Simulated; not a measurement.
Molecule: C₄H₅, net charge 0, doublet state. It need not be the lowest isomer of its formula. 
Geometry from a B3LYP-D3(BJ)/def2-TZVP optimisation:
SMILES: C=[C]C=C
```xyz
9

C      0.8696     1.6652    -0.1227
C      0.1066     0.6301     0.0387
C     -0.6871    -0.4439     0.2069
C     -0.3428    -1.7568    -0.0904
H      1.5364     2.0155     0.6625
H      0.8806     2.2317    -1.0515
H     -1.6792    -0.2534     0.6105
H      0.6296    -2.0016    -0.4934
H     -1.0451    -2.5599     0.0769
```
Charge 0, spin multiplicity 2.

Wanted: atomisation energy (electronic, to ground-state atoms), in kcal/mol. Valence correlation only, unless marked. Open shells are spin-unrestricted. Spin-orbit coupling is left out. Non-relativistic. The coupled-cluster limit lacks core correlation, which all-electron functionals hold. CBS marks a two-point X^-3 extrapolation of the correlation energy; Hartree-Fock from the larger set. The bracket is a focal-point correction in the basis named.

| level | program | atomisation energy (kcal/mol) |
|---|---|---|
| HF/STO-3G | unnamed code | 799.7 |
| HF/cc-pVTZ | unnamed code | 679.8 |
| PBE/def2-TZVPD | unnamed code | 933.0 |
| PBE-D3(BJ)/def2-TZVPD | unnamed code + dftd3 | 936.5 |
| BLYP-D4/def2-TZVPD | unnamed code + dftd4 | 911.2 |
| r2SCAN-D4/def2-TZVPD | unnamed code + dftd4 | 913.8 |
| PBE0-D4/def2-TZVPD | unnamed code + dftd4 | 917.7 |

Problem. Estimate the value at RI-MP2/CBS(cc-pVTZ,cc-pVQZ)+[CCSD(T)-MP2]/cc-pVTZ as computed with an electronic-structure code.

Solution. 899.7 kcal/mol
